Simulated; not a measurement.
# Nudged elastic band run: H8NPSi

Input:

```yaml
crystal:
  periodic: [false, false, false]
  atoms:
    - { symbol: Si, position_ang: [-0.619312, 0.783892, 0.115762] }
    - { symbol: "N", position_ang: [-0.110977, 0.356322, 1.711179] }
    - { symbol: H, position_ang: [-0.770706, 0.014373, 2.383797] }
    - { symbol: H, position_ang: [0.629127, 0.857948, 2.163023] }
    - { symbol: H, position_ang: [0.585881, 0.941291, -0.732373] }
    - { symbol: H, position_ang: [-1.395077, 2.050702, 0.017588] }
    - { symbol: H, position_ang: [-1.481766, -0.302487, -0.404888] }
    - { symbol: P, position_ang: [2.064809, -3.540402, 1.521162] }
    - { symbol: H, position_ang: [1.438735, -4.04428, 0.358002] }
    - { symbol: H, position_ang: [3.217293, -3.067128, 0.853812] }
    - { symbol: H, position_ang: [1.386893, -2.301432, 1.515938] }
basis:
  gaussian: { orbitals: def2-SVP }
hamiltonian:
  xc: hf
neb:
  order_check: false
  images: 5
  f_tol: 0.05
  max_iterations: 60
  final_atoms:
    - { symbol: Si, position_ang: [0.43514811, -0.23500786, -0.51068578] }
    - { symbol: "N", position_ang: [-0.12331588, -0.40386295, 2.69207464] }
    - { symbol: H, position_ang: [-0.91499239, -0.95229393, 2.98354377] }
    - { symbol: H, position_ang: [-0.34689955, 0.55906001, 2.87702779] }
    - { symbol: H, position_ang: [0.7681436, -0.07656622, -1.95116249] }
    - { symbol: H, position_ang: [0.62920436, 1.08346881, 0.12915092] }
    - { symbol: H, position_ang: [-0.9833813, -0.64363046, -0.40992459] }
    - { symbol: P, position_ang: [1.87715855, -1.77993835, 0.34883565] }
    - { symbol: H, position_ang: [0.90300774, -2.63813742, 0.89873252] }
    - { symbol: H, position_ang: [2.0547673, -2.51518571, -0.84681061] }
    - { symbol: H, position_ang: [0.64605947, -0.64910693, 3.29222018] }
  initial_path:
    images:
      - { positions_ang: [[-0.619312, 0.783892, 0.115762], [-0.110977, 0.356322, 1.711179], [-0.770706, 0.014373, 2.383797], [0.629127, 0.857948, 2.163023], [0.585881, 0.941291, -0.732373], [-1.395077, 2.050702, 0.017588], [-1.481766, -0.302487, -0.404888], [2.064809, -3.540402, 1.521162], [1.438735, -4.04428, 0.358002], [3.217293, -3.067128, 0.853812], [1.386893, -2.301432, 1.515938]] }
      - { positions_ang: [[-0.43436522, 0.52095602, 0.08794247], [-0.0629969, 0.22606721, 1.87409058], [-0.7835563, -0.10515156, 2.51057692], [0.72701082, 0.65892963, 2.34018982], [0.82000541, 0.64454973, -0.65974053], [-1.20166303, 1.7563228, -0.12318545], [-1.23148694, -0.6061522, -0.41690459], [1.82058835, -3.00470043, 1.25614774], [1.15015493, -3.73921055, 0.44697597], [2.96816574, -2.7190393, 0.52963585], [1.17304314, -1.88377234, 1.65727322]] }
      - { positions_ang: [[-0.24941843, 0.25802003, 0.06012293], [-0.0150168, 0.09581241, 2.03700217], [-0.79640661, -0.22467613, 2.63735684], [0.82489464, 0.45991126, 2.51735663], [1.05412982, 0.34780846, -0.58710806], [-1.00824905, 1.4619436, -0.2639589], [-0.98120789, -0.90981739, -0.42892117], [1.57636771, -2.46899885, 0.99113347], [0.86157487, -3.4341411, 0.53594994], [2.71903847, -2.3709506, 0.2054597], [0.95919328, -1.46611268, 1.79860845]] }
      - { positions_ang: [[-0.06447165, -0.00491595, 0.0323034], [0.0329633, -0.03444238, 2.19991375], [-0.80925691, -0.34420069, 2.76413675], [0.92277845, 0.26089288, 2.69452345], [1.28825423, 0.05106719, -0.51447558], [-0.81483508, 1.16756439, -0.40473235], [-0.73092883, -1.21348259, -0.44093776], [1.33214706, -1.93329728, 0.72611921], [0.5729948, -3.12907164, 0.62492391], [2.46991121, -2.0228619, -0.11871645], [0.74534342, -1.04845302, 1.93994367]] }
      - { positions_ang: [[0.10206827, -0.08161326, -0.14869299], [-0.01912976, -0.15758257, 2.36396738], [-0.84450207, -0.54689844, 2.83727242], [0.49955245, 0.36028193, 2.75535823], [1.11488402, 0.00852272, -0.99337122], [-0.3334886, 1.13953253, -0.22677126], [-0.81507965, -1.02353188, -0.43060004], [1.51381756, -1.88217763, 0.60035802], [0.68299911, -2.9654269, 0.71619344], [2.3315299, -2.18696984, -0.3614145], [0.71224877, -0.91533766, 2.39070251]] }
      - { positions_ang: [[0.26860819, -0.15831056, -0.32968939], [-0.07122282, -0.28072276, 2.52802101], [-0.87974723, -0.74959619, 2.9104081], [0.07632645, 0.45967097, 2.81619301], [0.94151381, -0.03402175, -1.47226685], [0.14785788, 1.11150067, -0.04881017], [-0.89923047, -0.83358117, -0.42026231], [1.69548805, -1.83105799, 0.47459683], [0.79300342, -2.80178216, 0.80746298], [2.1931486, -2.35107777, -0.60411255], [0.67915412, -0.78222229, 2.84146134]] }
      - { positions_ang: [[0.43514811, -0.23500786, -0.51068578], [-0.12331588, -0.40386295, 2.69207464], [-0.91499239, -0.95229393, 2.98354377], [-0.34689955, 0.55906001, 2.87702779], [0.7681436, -0.07656622, -1.95116249], [0.62920436, 1.08346881, 0.12915092], [-0.9833813, -0.64363046, -0.40992459], [1.87715855, -1.77993835, 0.34883565], [0.90300774, -2.63813742, 0.89873252], [2.0547673, -2.51518571, -0.84681061], [0.64605947, -0.64910693, 3.29222018]] }
```

Command:

```bash
$ dft run input.yaml --threads 1 --pin off --max-ram 2048MiB --backend cpu --events-out ev --progress --plain --runs-dir out
```

Output, in part (warnings, iteration lines, the closing report on the highest movable image, with atoms numbered from 0):

```
NEB end point (image 0): max|allowed force component| = 2.232e-2 eV/Å (the criterion of neb.relax_end_points is 1.000e-2)
NEB end point (image 6): max|allowed force component| = 1.937e-2 eV/Å (the criterion of neb.relax_end_points is 1.000e-2)
NEB iter   1: max|band force component| = 1.727e1 eV/Å  barrier→ = 5.5024 eV  barrier← = 5.2129 eV  Δτ_max = 0.2000 Å  (223 SCF iters)
NEB iter   2: max|band force component| = 2.875e0 eV/Å  barrier→ = 4.1184 eV  barrier← = 3.8289 eV  Δτ_max = 0.2000 Å  (147 SCF iters)
NEB iter   3: max|band force component| = 1.993e0 eV/Å  barrier→ = 2.9603 eV  barrier← = 2.6709 eV  Δτ_max = 0.1970 Å  (147 SCF iters)
NEB iter   4: max|band force component| = 1.190e0 eV/Å  barrier→ = 2.4669 eV  barrier← = 2.1774 eV  Δτ_max = 0.1964 Å  (143 SCF iters)
NEB iter   5: max|band force component| = 8.646e-1 eV/Å  barrier→ = 2.2667 eV  barrier← = 1.9772 eV  Δτ_max = 0.1861 Å  (141 SCF iters)
NEB iter   6: max|band force component| = 7.017e-1 eV/Å  barrier→ = 2.1474 eV  barrier← = 1.8580 eV  Δτ_max = 0.2000 Å  (143 SCF iters)
NEB iter   7: max|band force component| = 2.174e0 eV/Å  barrier→ = 2.3166 eV  barrier← = 2.0272 eV  Δτ_max = 0.0996 Å  (145 SCF iters)
NEB iter   8: max|band force component| = 7.314e-1 eV/Å  barrier→ = 2.1766 eV  barrier← = 1.8871 eV  Δτ_max = 0.1970 Å  (145 SCF iters)
NEB iter   9: max|band force component| = 1.108e0 eV/Å  barrier→ = 2.0251 eV  barrier← = 1.7357 eV  Δτ_max = 0.1014 Å  (144 SCF iters)
NEB iter  10: max|band force component| = 7.753e-1 eV/Å  barrier→ = 2.0211 eV  barrier← = 1.7317 eV  Δτ_max = 0.0989 Å  (138 SCF iters)
NEB iter  11: max|band force component| = 4.546e-1 eV/Å  barrier→ = 2.0437 eV  barrier← = 1.7542 eV  CI = image 3  Δτ_max = 0.1007 Å  (139 SCF iters)
NEB iter  12: max|band force component| = 1.625e0 eV/Å  barrier→ = 2.2381 eV  barrier← = 1.9487 eV  CI = image 3  Δτ_max = 0.0502 Å  (140 SCF iters)
NEB iter  13: max|band force component| = 1.834e0 eV/Å  barrier→ = 2.3146 eV  barrier← = 2.0252 eV  CI = image 3  Δτ_max = 0.1015 Å  (135 SCF iters)
NEB iter  14: max|band force component| = 1.772e0 eV/Å  barrier→ = 2.4362 eV  barrier← = 2.1467 eV  CI = image 3  Δτ_max = 0.2000 Å  (138 SCF iters)
NEB iter  15: max|band force component| = 1.666e0 eV/Å  barrier→ = 2.5788 eV  barrier← = 2.2893 eV  CI = image 3  Δτ_max = 0.1653 Å  (144 SCF iters)
NEB iter  16: max|band force component| = 1.317e0 eV/Å  barrier→ = 2.4699 eV  barrier← = 2.1804 eV  CI = image 3  Δτ_max = 0.1683 Å  (136 SCF iters)
NEB iter  17: max|band force component| = 1.184e0 eV/Å  barrier→ = 2.3852 eV  barrier← = 2.0958 eV  CI = image 3  Δτ_max = 0.1568 Å  (139 SCF iters)
NEB iter  18: max|band force component| = 7.297e-1 eV/Å  barrier→ = 2.2999 eV  barrier← = 2.0105 eV  CI = image 3  Δτ_max = 0.1962 Å  (139 SCF iters)
NEB iter  19: max|band force component| = 6.991e-1 eV/Å  barrier→ = 2.2715 eV  barrier← = 1.9821 eV  CI = image 3  Δτ_max = 0.1673 Å  (138 SCF iters)
NEB iter  20: max|band force component| = 3.609e-1 eV/Å  barrier→ = 2.2894 eV  barrier← = 2.0000 eV  CI = image 3  Δτ_max = 0.1107 Å  (142 SCF iters)
NEB iter  21: max|band force component| = 2.360e-1 eV/Å  barrier→ = 2.2778 eV  barrier← = 1.9884 eV  CI = image 3  Δτ_max = 0.0583 Å  (139 SCF iters)
NEB iter  22: max|band force component| = 1.545e-1 eV/Å  barrier→ = 2.2762 eV  barrier← = 1.9868 eV  CI = image 3  Δτ_max = 0.1915 Å  (136 SCF iters)
NEB iter  23: max|band force component| = 3.711e0 eV/Å  barrier→ = 2.2764 eV  barrier← = 1.9870 eV  CI = image 3  Δτ_max = 0.1091 Å  (140 SCF iters)
NEB iter  24: max|band force component| = 7.812e-1 eV/Å  barrier→ = 2.2757 eV  barrier← = 1.9862 eV  CI = image 3  Δτ_max = 0.1654 Å  (126 SCF iters)
NEB iter  25: max|band force component| = 2.830e-1 eV/Å  barrier→ = 2.2744 eV  barrier← = 1.9850 eV  CI = image 3  Δτ_max = 0.1987 Å  (130 SCF iters)
NEB iter  26: max|band force component| = 4.488e-1 eV/Å  barrier→ = 2.2743 eV  barrier← = 1.9848 eV  CI = image 3  Δτ_max = 0.0824 Å  (123 SCF iters)
NEB iter  27: max|band force component| = 1.448e-1 eV/Å  barrier→ = 2.2742 eV  barrier← = 1.9847 eV  CI = image 3  Δτ_max = 0.1018 Å  (115 SCF iters)
NEB iter  28: max|band force component| = 1.916e0 eV/Å  barrier→ = 2.2742 eV  barrier← = 1.9847 eV  CI = image 3  Δτ_max = 0.0516 Å  (122 SCF iters)
NEB iter  29: max|band force component| = 4.269e-1 eV/Å  barrier→ = 2.2742 eV  barrier← = 1.9847 eV  CI = image 3  Δτ_max = 0.0581 Å  (119 SCF iters)
NEB iter  30: max|band force component| = 1.644e-1 eV/Å  barrier→ = 2.2742 eV  barrier← = 1.9847 eV  CI = image 3  Δτ_max = 0.0596 Å  (111 SCF iters)
NEB iter  31: max|band force component| = 3.427e-1 eV/Å  barrier→ = 2.2742 eV  barrier← = 1.9847 eV  CI = image 3  Δτ_max = 0.0300 Å  (116 SCF iters)
NEB iter  32: max|band force component| = 1.082e-1 eV/Å  barrier→ = 2.2742 eV  barrier← = 1.9847 eV  CI = image 3  Δτ_max = 0.0597 Å  (111 SCF iters)
NEB iter  33: max|band force component| = 2.099e-1 eV/Å  barrier→ = 2.2741 eV  barrier← = 1.9847 eV  CI = image 3  Δτ_max = 0.0300 Å  (110 SCF iters)
NEB iter  34: max|band force component| = 5.003e-2 eV/Å  barrier→ = 2.2741 eV  barrier← = 1.9847 eV  CI = image 3  Δτ_max = 0.0403 Å  (109 SCF iters)
NEB iter  35: max|band force component| = 1.537e-1 eV/Å  barrier→ = 2.2741 eV  barrier← = 1.9847 eV  CI = image 3  Δτ_max = 0.0149 Å  (109 SCF iters)
NEB iter  36: max|band force component| = 4.000e-2 eV/Å  barrier→ = 2.2741 eV  barrier← = 1.9847 eV  CI = image 3  Δτ_max = 0.0000 Å  (262 SCF iters)
Total energy: -18733.84239441 eV, -688.4560097402 hartree
Atom 0 at    -0.046490    -0.035115     0.147498 Å, force    -0.000120    -0.001397    -0.003364 eV/Å
Atom 1 at     0.106531    -0.065505     2.031175 Å, force     0.005522    -0.003873     0.006042 eV/Å
Atom 2 at    -0.782549    -0.133890     2.508174 Å, force    -0.000088    -0.000244     0.000245 eV/Å
Atom 3 at     0.610080     0.726309     2.408199 Å, force    -0.000971     0.000560     0.000522 eV/Å
Atom 4 at     1.231333     0.259689    -0.497787 Å, force    -0.000465    -0.000013    -0.000431 eV/Å
Atom 5 at    -0.838644     1.233573     0.097265 Å, force     0.000075     0.000038     0.000163 eV/Å
Atom 6 at    -0.934959    -1.086917    -0.342878 Å, force     0.000025     0.000633    -0.000634 eV/Å
Atom 7 at     1.633075    -2.644369     0.960329 Å, force     0.001119    -0.002458    -0.003159 eV/Å
Atom 8 at     0.764092    -3.336364     0.078867 Å, force     0.000673     0.000193     0.001014 eV/Å
Atom 9 at     2.546149    -2.229043    -0.042064 Å, force    -0.000267    -0.000282     0.001028 eV/Å
Atom 10 at     0.656283    -0.939567     2.154224 Å, force    -0.005504     0.006843    -0.001426 eV/Å
Dipole moment:    -0.833928     1.402931     0.524253 e Å
```

The forces met the threshold. Neighbouring images differ by up to 2.1 eV, so the band resolves the path poorly. A vibrational analysis at the climbing image gives one clearly imaginary mode, 228i cm⁻¹: a first-order saddle point. The orbitals stay closed-shell, which can raise the energy where a bond breaks towards radicals; this wasn't checked here.

Final band (atoms are numbered from 1 in the order of the input):

```
image  path coordinate (Å)  energy (eV)  Si1–N2 (Å)  P8–H11 (Å)  Si1–P8 (Å)
    0                 0.00         0.00        1.73        1.41        5.28
    1                 1.37         0.01        1.73        1.41        4.75
    2                 2.75         0.15        1.73        1.42        3.88
    3                 4.12         2.27        1.89        2.30        3.21
    4                 6.91         0.36        3.06        3.02        2.30
    5                 9.70         0.34        3.87        3.46        2.28
    6                12.48         0.29        3.26        3.38        2.28
```

Run time: 3.6 min on 1 thread of Arm Neoverse V2, on a shared host, peak memory 0.16 GiB.
